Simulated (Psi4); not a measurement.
# CH3BO (Borane carbonyl) at revPBE/def2-TZVP

What is the vertical singlet–triplet gap of CH3BO (Borane carbonyl) at revPBE/def2-TZVP? 

Program for the calculation: Psi4 1.11.

3 further runs of the same task are left out: 2 that didn't finish, 1 set aside as unsound or not needed. Runs told in other sessions of the task aren't counted.

## 1. The system as given

CH3BO has 6 atoms, charge 0, and is taken as a singlet. SMILES: `[BH3-]C#[O+]`. The coordinates come from a PBE0-D4/def2-TZVP relaxation.

Bond lengths: B1–C2 1.512 Å, C2–O3 1.127 Å, B1–H4 1.209 Å, B1–H5 1.209 Å, B1–H6 1.209 Å. Angles: B1–C2–O3 179.9°, C2–B1–H4 104.6°, C2–B1–H5 104.5°, C2–B1–H6 104.5°, H4–B1–H5 113.9°, H4–B1–H6 113.9°, H5–B1–H6 113.9°.

## 2. Energy and forces at revPBE/def2-TZVP

Contents of calc.inp:

```
memory 2200 mb

molecule molecule1 {
  0 1
  B     -0.275160     0.419730    -0.199910
  C      0.494180    -0.755680     0.359250
  O      1.068320    -1.631140     0.776320
  H     -1.437140     0.121710    -0.050320
  H      0.069540     0.485120    -1.356800
  H      0.080260     1.360240     0.471460
  symmetry c1
  no_reorient
  no_com
}

set basis def2-TZVP
set puream true
set e_convergence 1e-09
set d_convergence 1e-08
set scf_type pk
set dft_radial_points 99
set dft_spherical_points 590

energy_value, wavefunction = gradient('revpbe', return_wfn=True)
oeprop(wavefunction, 'DIPOLE', 'WIBERG_LOWDIN_INDICES', 'QUADRUPOLE')
```

Command:

```sh
$ psi4 -i calc.inp -o calc.out -n 1
```

calc.out:

```text
[...]
  Running in c1 symmetry.
[...]
  Nuclear repulsion =   56.830250486033535
[...]
  Multiplicity = 1
[...]
  Nalpha       = 11
  Nbeta        = 11
[...]
    Number of basis functions: 111
[...]
   @RKS iter   1:  -139.72430291412044   -3.15291e-01   6.00783e-03 DIIS/ADIIS
[...]
   @RKS iter  11:  -139.98735013566369   -3.46745e-12   8.31934e-09 DIIS
[...]
    Orbital Energies [Eh]
    ---------------------
    Doubly Occupied:
       1A    -18.884510     2A    -10.044842     3A     -6.473817
       4A     -1.100196     5A     -0.593856     6A     -0.502959
       7A     -0.459438     8A     -0.459437     9A     -0.354874
      10A     -0.302873    11A     -0.302866
[...]
  @RKS Final Energy:  -139.98735013566369
   => Energetics <=
    Nuclear Repulsion Energy =             56.8302504860335347
    One-Electron Energy =                -300.8947158264461450
    Two-Electron Energy =                 123.1581321837551712
    DFT Exchange-Correlation Energy =     -19.0810169790062751
    Empirical Dispersion Energy =           0.0000000000000000
    VV10 Nonlocal Energy =                  0.0000000000000000
    Total Energy =                       -139.9873501356636893
[...]
  -Total Gradient:
     Atom            X                  Y                   Z
    ------   -----------------  -----------------  -----------------
       1       -0.000989290594     0.001503623170    -0.000719720100
       2        0.020227529060    -0.030844313534     0.014696104601
       3       -0.022151854533     0.033805068425    -0.016095856619
       4        0.003925798511     0.000095163976    -0.000068915447
       5       -0.000495975943    -0.000985063195     0.003777505037
       6       -0.000516795580    -0.003573671689    -0.001589502611
[...]
 Multipole Moments:
 ------------------------------------------------------------------------------------
     Multipole            Electronic (a.u.)      Nuclear  (a.u.)        Total (a.u.)
 ------------------------------------------------------------------------------------
 L = 1.  Multiply by 2.5417464519 to convert [e a0] to [Debye]
 Dipole X            :        -16.4587153           16.7212416            0.2625263
 Dipole Y            :         25.1430316          -25.5443351           -0.4013035
 Dipole Z            :        -11.9617140           12.1525453            0.1908313
 Magnitude           :                                                    0.5161213
 L = 2.  Multiply by 1.3450342976 to convert [e a0^2] to [Debye ang]
 Quadrupole XX       :        -60.8121760           46.6058178          -14.2063582
 Quadrupole XY       :         60.3128693          -59.9608863            0.3519830
[...]
```

Wall time 18 s (1 thread of Intel Xeon 6975P-C (Granite Rapids), shared host); peak memory 0.83 GiB.

## 3. The triplet: the energy at U-revPBE/def2-TZVP

Contents of ch3bo.xyz:

```xyz
6
CH3BO
B     -0.275160     0.419730    -0.199910
C      0.494180    -0.755680     0.359250
O      1.068320    -1.631140     0.776320
H     -1.437140     0.121710    -0.050320
H      0.069540     0.485120    -1.356800
H      0.080260     1.360240     0.471460
```

Contents of ch3bo.py:

```python
import psi4

psi4.set_memory(2200000000)
psi4.set_num_threads(1)
psi4.core.set_output_file('psi4.out', False)

with open('ch3bo.xyz') as f:
    atoms = ''.join(f.readlines()[2:])
mol = psi4.geometry('0 3\n' + atoms + 'symmetry c1\nno_reorient\nno_com')

psi4.set_options({
    'basis': 'def2-TZVP',
    'reference': 'uks',
    'puream': True,
    'e_convergence': 1e-09,
    'd_convergence': 1e-08,
    'scf_type': 'pk',
    'dft_radial_points': 99,
    'dft_spherical_points': 590,
    'maxiter': 100,
})

energy_value, wavefunction = psi4.energy("revpbe", return_wfn=True)
psi4.oeprop(wavefunction, "MULLIKEN_CHARGES", "QUADRUPOLE", "MAYER_INDICES")
print(f'revpbe energy: {energy_value:.10f} Eh')
```

Command:

```sh
$ python ch3bo.py
```

psi4.out:

```text
[...]
  Running in c1 symmetry.
[...]
  Nuclear repulsion =   56.830250486033535
[...]
  Multiplicity = 3
[...]
  Nalpha       = 12
  Nbeta        = 10
[...]
    Number of basis functions: 111
[...]
   @UKS iter   1:  -139.50487426906426   -9.58621e-02   5.93258e-03 ADIIS/DIIS
[...]
   @UKS iter  30:  -139.76055224015462   -2.99281e-11   9.89557e-09 DIIS
[...]
   @S^2 Observed:                2.005519889E+00
[...]
  @UKS Final Energy:  -139.76055224015462
   => Energetics <=
    Nuclear Repulsion Energy =             56.8302504860335347
    One-Electron Energy =                -301.2085142159379529
    Two-Electron Energy =                 123.7358837580092796
    DFT Exchange-Correlation Energy =     -19.1181722682595101
    Empirical Dispersion Energy =           0.0000000000000000
    VV10 Nonlocal Energy =                  0.0000000000000000
    Total Energy =                       -139.7605522401546239
  UHF NO Occupations:
  HONO-2 :   10  A 1.9985567
  HONO-1 :   11  A 1.0000000
[...]
 Multipole Moments:
 ------------------------------------------------------------------------------------
     Multipole            Electronic (a.u.)      Nuclear  (a.u.)        Total (a.u.)
 ------------------------------------------------------------------------------------
 L = 1.  Multiply by 2.5417464519 to convert [e a0] to [Debye]
 Dipole X            :        -17.1372540           16.7212416           -0.4160124
 Dipole Y            :         25.8804345          -25.5443351            0.3360994
 Dipole Z            :        -12.3127137           12.1525453           -0.1601684
 Magnitude           :                                                    0.5582858
 L = 2.  Multiply by 1.3450342976 to convert [e a0^2] to [Debye ang]
 Quadrupole XX       :        -60.7787073           46.6058178          -14.1728894
 Quadrupole XY       :         61.2739876          -59.9608863            1.3131013
[...]
  Mulliken Charges: (a.u.)
   Center  Symbol    Alpha    Beta     Spin     Total
       1     B     2.80711  2.49244  0.31467 -0.29956
       2     C     3.30431  2.68706  0.61726  0.00863
       3     O     4.21757  3.80256  0.41501 -0.02014
       4     H     0.63307  0.21258  0.42049  0.15435
       5     H     0.51949  0.40195  0.11754  0.07856
       6     H     0.51844  0.40341  0.11503  0.07815
   Total alpha = 12.00000, Total beta = 10.00000, Total charge = -0.00000
  Mayer Bond Indices:
[...]
```

The script printed:

```text
revpbe energy: -139.7605522402 Eh
```

It took 40 s on 1 thread of Intel Xeon 6975P-C (Granite Rapids), shared host; peak memory 0.82 GiB.

## 4. Results

Level: revPBE/def2-TZVP.

```
                                        quantity          value
                           singlet: total energy  -139.98735 Eh
                          singlet: dipole moment         1.31 D
                            singlet: HOMO energy       -8.24 eV
                            singlet: LUMO energy       -2.33 eV
                          singlet: HOMO–LUMO gap        5.91 eV
               singlet: largest force on an atom     2.237 eV/Å
                           triplet: total energy  -139.76055 Eh
                          triplet: dipole moment         1.42 D
     triplet: HOMO energy (highest over α and β)       -2.05 eV
                                   triplet: ⟨S²⟩          2.006
vertical energy of the triplet above the singlet       6.171 eV
```

What this shows: At this shape the triplet lies 6.17 eV (595 kJ/mol) above the singlet. The largest force (singlet) is 2.24 eV/Å: the shape isn't a stationary point for this species at this level.
